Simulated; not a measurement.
The input, for the program:

```yaml
crystal:
  periodic: [false, false, false]
  atoms:
    - {symbol: C, position_ang: [0.000000, -0.050998, 0.000000]}
    - {symbol: H, position_ang: [0.000000, 0.303848, -1.054405]}
    - {symbol: H, position_ang: [0.000000, 0.303848, 1.054405]}
basis:
  gaussian: {orbitals: 6-31G}
magnetization: {spin_polarized: false}
correlation: {method: ccsdtq, electrons: all}
scf: {omitted_lower_state_checks: [cluster_reference]}
output: {forces: true}
```

```sh
$ dft run in.yaml --threads 1 --pin off --events-out ev --progress --plain --max-ram 2393MiB
```

Output:

```
these checks for a lower state are left out or cut short: cluster_reference
287 factors; integrals over basis functions are off by at most 5.5e-8 eV
mean field evaluation 1: about -1056.2423 eV, gradient 8.3e0 eV
mean field evaluation 2: about -1056.2408 eV, gradient 8.3e0 eV
mean field evaluation 4: about -1056.5019 eV, gradient 5.0e-1 eV
mean field evaluation 8: about -1056.5051 eV, gradient 1.0e-6 eV
mean field evaluation 16: about -1055.2074 eV, gradient 1.2e-6 eV
mean field evaluation 32: about -1055.2078 eV, gradient 3.8e-4 eV
mean field -1056.50510680 eV, -38.8258465501 hartree, gradient 2.9e-6 eV, S^2 0.000000; 5 other end points of the search recorded, 0 dependent functions left out; unrestricted orbitals would lower it
reference -1056.50510680 eV, -38.8258465501 hartree; 4, 4 occupied and 9, 9 virtual orbitals, 287 factors
second order -1.78774445 eV of doubles, -0.00000000 eV of singles
cycle   1  -2.13372387 eV  change   -3.5e-1 eV  update   4.9e-2
cycle   2  -2.34093507 eV  change   -2.1e-1 eV  update   2.9e-2
cycle   3  -2.38147590 eV  change   -4.1e-2 eV  update   2.0e-2
cycle   4  -2.41859957 eV  change   -3.7e-2 eV  update   1.5e-2
cycle   5  -2.45414230 eV  change   -3.6e-2 eV  update   1.1e-2
cycle   6  -2.48176671 eV  change   -2.8e-2 eV  update   6.7e-3
cycle   7  -2.49083947 eV  change   -9.1e-3 eV  update   2.2e-3
cycle   8  -2.48987353 eV  change    9.7e-4 eV  update   6.5e-4
cycle   9  -2.49000686 eV  change   -1.3e-4 eV  update   2.0e-4
cycle  10  -2.49009964 eV  change   -9.3e-5 eV  update   5.5e-5
cycle  11  -2.49008481 eV  change    1.5e-5 eV  update   1.6e-5
cycle  12  -2.49008636 eV  change   -1.6e-6 eV  update   5.9e-6
cycle  13  -2.49008186 eV  change    4.5e-6 eV  update   2.2e-6
cycle  14  -2.49008392 eV  change   -2.1e-6 eV  update   9.1e-7
cycle  15  -2.49008442 eV  change   -5.0e-7 eV  update   3.6e-7
the calculation of the forces begins
Total energy: -1058.99519122 eV, -38.9173554646 hartree
Atom 0 at     0.000000    -0.050998     0.000000 Å, force     0.000000    -2.306669    -0.000000 eV/Å
Atom 1 at     0.000000     0.303848    -1.054405 Å, force    -0.000000     1.153334     1.047342 eV/Å
Atom 2 at     0.000000     0.303848     1.054405 Å, force    -0.000000     1.153334    -1.047342 eV/Å
Dipole moment:    -0.000000     0.315107     0.000000 e Å
Checks for a lower state left out: cluster_reference
```

Forces (eV/Å):
```
C    0.000 -2.307  0.000
H    0.000  1.153  1.047
H    0.000  1.153 -1.047
```

Ran on 1 thread of Arm Neoverse V1, shared host: 3.7 s wall, 0.14 GiB peak host memory.
